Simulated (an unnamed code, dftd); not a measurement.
System: CH5Si, charge 0, doublet. CH5Si (SMILES [SiH3][CH2], doublet).
B3LYP-D3(BJ)/def2-TZVP minimum from the unnamed code:
```
Si
H 1 1.4823
H 1 1.4830 2 109.47
H 1 1.4878 2 107.84 3 116.74
C 1 1.8421 2 110.29 4 121.63
H 5 1.0839 1 122.71 2 -26.73
H 5 1.0841 6 114.66 1 177.78
```
Charge 0, spin multiplicity 2.

Quantity: enthalpy of formation at 298 K (by atomisation, with harmonic B3LYP-D3(BJ) thermal terms and the atoms' measured values of the G2/97 table; no spin-orbit terms), in kcal/mol. UHF or UKS for unpaired electrons; spin-orbit terms are left out. Correlated methods leave the cores frozen. Rows without X2C or -DK are non-relativistic. CBS(X,Y): correlation extrapolated as X^-3, Hartree-Fock from the larger set. A bracket is a step between two methods taken in the basis named. Functionals run without relativity, which enters their misses. '+ core + X2C': CCSD(T) terms for core correlation (cc-pwCVTZ, 1s frozen past Ne) and scalar relativity (cc-pVTZ-DK). Where a partner has so few electrons that a lower coupled-cluster level is exact, that level stands in.

| level | program | enthalpy of formation at 298 K (kcal/mol) | difference against the last row |
|---|---|---|---|
| HF/cc-pV(D+d)Z | unnamed code | 161.7 | 120.7 |
| PBE-D4/def2-TZVPD | unnamed code + dftd4 | 43.2 | 2.2 |
| r2SCAN-D3(BJ)/def2-TZVPD | unnamed code + dftd3 | 38.4 | -2.6 |
| wB97X-V/def2-TZVPD | unnamed code | 39.2 | -1.8 |
| MP2/cc-pV(T+d)Z | unnamed code | 57.9 | 16.9 |
| CCSD(T)/cc-pV(D+d)Z | unnamed code | 78.5 | 37.5 |
| CCSD(T)/aug-cc-pV(Q+d)Z | unnamed code | 44.9 | 3.9 |
| CCSDT(Q)/aug-cc-pV(D+d)Z | unnamed code | 74.2 | 33.2 |
| CCSDT(Q)/cc-pV(D+d)Z | unnamed code | 78.3 | 37.3 |
| CCSD(T)/CBS(aug-cc-pV(T+d)Z,aug-cc-pV(Q+d)Z) + [CCSDT(Q) - CCSD(T)]/aug-cc-pV(D+d)Z + core + X2C | unnamed code | 41.0 | 0.0 |
